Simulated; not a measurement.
Two isomers of C5H12O: A = `CCC(C)(C)O`, B = `COC(C)(C)C`.

Computed with an electronic-structure code on PBE0-D4/def2-TZVP structures; ΔE is electronic, products minus reactants. CCSD(T)/CBS is the MP2 limit (def2-TZVPP, def2-QZVPP) plus CCSD(T) − MP2 in def2-TZVPP, frozen cores. DFT in def2-TZVPP. B3LYP here is the variant with VWN-RPA as its local correlation; programs differ in this. One conformer a species, not always the lowest.

Question: Which is lower in electronic energy at CCSD(T)/CBS, and by how much? (Estimate.)

Answer: Computed: A, by 47.9 kJ/mol.

Question: Give E(B) − E(A) in kJ/mol with PBE-D4, r2SCAN-D4, ωB97M-V, B3LYP, B2PLYP, HF/def2-TZVPP, PBE0-D4. (Best estimate.)

Answer: The calculation gave: PBE-D4 43.4, r2SCAN-D4 43.3, ωB97M-V 45.2, B3LYP 40.0, B2PLYP 42.7, HF/def2-TZVPP 39.1, PBE0-D4 45.7. None reverses the order clearly.

Largest T1 diagnostic: 0.010.

In def2-TZVPP, CCSD(T) changes the Hartree–Fock value by +6.4 kJ/mol (the triples alone add −0.2 kJ/mol) and MP2 changes it by +10.0 kJ/mol.

Wall times of runs on species here (18 atoms): PBE0-D4/def2-TZVPP single point (2 runs), 1.9 to 2.1 s each; CCSD(T)/def2-TZVPP single point (2 runs), 9 s each. They ran on one NVIDIA H100 GPU, with 2 threads of AMD EPYC 7R13. The hosts and some GPUs were shared, so the times are rough. The program was a development build.
